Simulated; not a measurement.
Input file:

```yaml
crystal:
  periodic: [false, false, false]
  atoms:
    - {symbol: N, position_ang: [0.000000, -0.119822, 1.130739]}
    - {symbol: Mg, position_ang: [0.000000, 0.035402, -0.716556]}
    - {symbol: H, position_ang: [0.000000, 0.811440, 1.565553]}
basis:
  gaussian: {orbitals: cc-pVDZ}
correlation: {method: fic_nevpt4_sd, electrons: outside_noble_gas, active_space: {window: {electrons: 2, orbitals: 5}}}
scf: {lower_state_search: off}
```

```sh
$ dft run in.yaml --threads 1 --pin off --events-out ev --progress --plain --max-ram 2393MiB
```

Output:

```
these checks for a lower state are left out or cut short: stability, starts, cluster_reference, orbital_swaps, neighbouring_geometries, increment
344 factors; integrals over basis functions are off by at most 1.2e-3 eV
mean field evaluation 1: about -6918.7159 eV, gradient 4.7e1 eV
mean field evaluation 2: about -6918.7337 eV, gradient 4.7e1 eV
mean field evaluation 4: about -6924.9530 eV, gradient 6.4e0 eV
mean field evaluation 8: about -6925.2908 eV, gradient 1.8e-1 eV
mean field -6925.29136608 eV, -254.4997635723 hartree, gradient 3.7e-6 eV, S^2 0.000000; 0 other end points of the search recorded, 0 dependent functions left out
reference -6925.29136608 eV, -254.4997635723 hartree; 10, 10 occupied and 27, 27 virtual orbitals, 344 factors
state -6927.33857273 eV, -254.5749970290 hartree
state -6927.33857273 eV, -254.5749970290 hartree; corrected -6932.10442982 eV, -254.7501390467 hartree
Total energy: -6932.10442982 eV, -254.7501390467 hartree
Checks for a lower state left out: stability, starts, cluster_reference, orbital_swaps, neighbouring_geometries, increment
```

Natural occupations: 1.4635 0.5320 0.0025 0.0016 0.0003.

Ran on 1 thread of AMD EPYC, shared host: 5.5 s wall, 0.1 GiB peak host memory.
